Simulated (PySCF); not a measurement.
Simulated F 1s region for `FC=C(F)F`, binding energy against the vacuum level.

Every computed line was given a Gaussian of 1.0 eV full width at half maximum and an area set by the number of equivalent atoms; the highest printed point is 100. Computed, not measured: delta-SCF UKS SCAN, pcX-2 on the ionised atom, pcseg-1 elsewhere, spin-free X2C (PySCF).

(binding energy (eV), intensity): (692.5, 0), (692.6, 0), (692.7, 1), (692.8, 1), (692.9, 2), (693.0, 4), (693.1, 6), (693.2, 9), (693.3, 14), (693.4, 20), (693.5, 27), (693.6, 35), (693.7, 44), (693.8, 53), (693.9, 63), (694.0, 72), (694.1, 81), (694.2, 88), (694.3, 95), (694.4, 99), (694.5, 100), (694.6, 98), (694.7, 92), (694.8, 82), (694.9, 71), (695.0, 58), (695.1, 45), (695.2, 33), (695.3, 23), (695.4, 15), (695.5, 10), (695.6, 6), (695.7, 3), (695.8, 2), (695.9, 1), (696.0, 0), (696.1, 0)

**Question.** Count the maxima, the lines and the sites behind this envelope.

**Answer.** The curve has 1 maximum (at 694.5 eV). Under it lie 3 lines from 3 inequivalent fluorine sites. At this width some lines have no maximum of their own.

**Question.** Decompose the envelope and assign each component. Numbering: `[F:1][CH:2]=[C:3]([F:4])[F:5]`.

**Answer.** 
```tsv
position (eV)	relative area	line	atoms	environment
693.95	1	F 1s	F1	vinyl fluorine
694.61	1	F 1s	F5	vinyl fluorine
694.62	1	F 1s	F4	vinyl fluorine
```

**Question.** What are the centre and the root-mean-square width of the whole band?

**Answer.** The area-weighted mean of the lines is 694.39 eV. Their own spread about it is 0.31 eV (rms) and each Gaussian has σ = 1.0/2.355 = 0.42 eV; the variances add, which gives 0.53 eV.

Lowest listed F 1s: F1, bonded to C. Highest, 0.67 eV above it: F4, bonded to C. Summing the Pauling electronegativity differences to the bonded atoms, each weighted by its formal bond order, gives -1.43 for the lowest site and -1.43 for the highest; the sum is the same at every site. The values 694.61 and 694.62 eV lie too close for their order to be trusted.

Shake-up satellites, vibrational structure and lifetime widths aren't simulated. Geometry: GFN2-xTB; no solvent, vibrations or thermal averaging.

The PySCF run behind this (6 atoms in its input) took 10 s (wall time) on one thread (processor not recorded).
